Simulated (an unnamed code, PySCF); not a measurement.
Species: C$_{2}$H$_{2}$F$_{3}$, net charge 0, doublet state. It need not be the lowest isomer of its formula. 
Geometry from a B3LYP-D3(BJ)/def2-TZVP (unnamed code) optimisation:
```xyz
7

C      1.4916     0.0138    -0.1023
C      0.0184     0.0009    -0.0097
F     -0.5188    -1.0368    -0.6840
F     -0.4098    -0.1095     1.2754
F     -0.5262     1.1336    -0.4999
H      2.0138     0.9510     0.0039
H      2.0202    -0.9244    -0.1551
```
Charge 0, spin multiplicity 2.


Wanted: enthalpy of formation at 298 K (from the atomisation energy, B3LYP-D3(BJ)/def2-TZVP harmonic zero-point and thermal terms from PySCF, and the atoms' enthalpies of formation in the G2/97 table; no spin-orbit terms, and no core term in the frozen-core levels), in kJ/mol. Cores are frozen in the correlated levels unless marked. Open shells are spin-unrestricted. Spin-orbit coupling is left out. No relativistic terms. The coupled-cluster limit lacks core correlation, which all-electron functionals hold. CBS marks a two-point X^-3 extrapolation of the correlation energy; Hartree-Fock from the larger set (for Q and 5 zeta extrapolated as (X+1)exp(-9√X)).

| level | program | enthalpy of formation at 298 K (kJ/mol) |
|---|---|---|
| HF/STO-3G | unnamed code | 206.4 |
| PBE/def2-TZVPD | unnamed code | -644.8 |

Q: What does CCSD(T)/CBS(cc-pVQZ,cc-pV5Z) (unnamed code) give?

A: -526.8 kJ/mol, so PBE/def2-TZVPD differs from it by -118.0 kJ/mol.
